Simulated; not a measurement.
Program: an electronic-structure code.

input.yaml

```yaml
crystal:
  periodic: [false, false, false]
  atoms:
    - { symbol: Al, position_ang: [-0.005326, 0.001997, -0.031027] }
    - { symbol: H, position_ang: [0.20685, -0.011586, 1.483529] }
    - { symbol: F, position_ang: [1.43386, -0.000724, -0.821675] }
    - { symbol: F, position_ang: [-1.437271, -0.001497, -0.835417] }
basis:
  gaussian: { orbitals: def2-SVP }
hamiltonian:
  xc: lda
md:
  timestep: 0.5
  n_steps: 25
  ensemble: nvt_langevin
  initial_velocities: maxwell_boltzmann
  seed: 803993
```

Run as:

```bash
$ dft run input.yaml --threads 1 --pin off --max-ram 2048MiB --backend cpu --events-out ev --progress --plain --runs-dir out
```

Task: What does the program answer?

Result: The program refused the input.

```
Error: invalid value for `md.temperature`: is required — the nvt_* ensembles, npt_langevin and the maxwell_boltzmann velocity draw need a target temperature in K
```

The LDA/def2-SVP dynamics run behind this (4 atoms in its input) lasted 0.02 s of wall time on one thread of Intel Xeon 6975P-C (Granite Rapids), with a peak memory of 0.051 GiB. The host was shared with other jobs. The program was a development build.
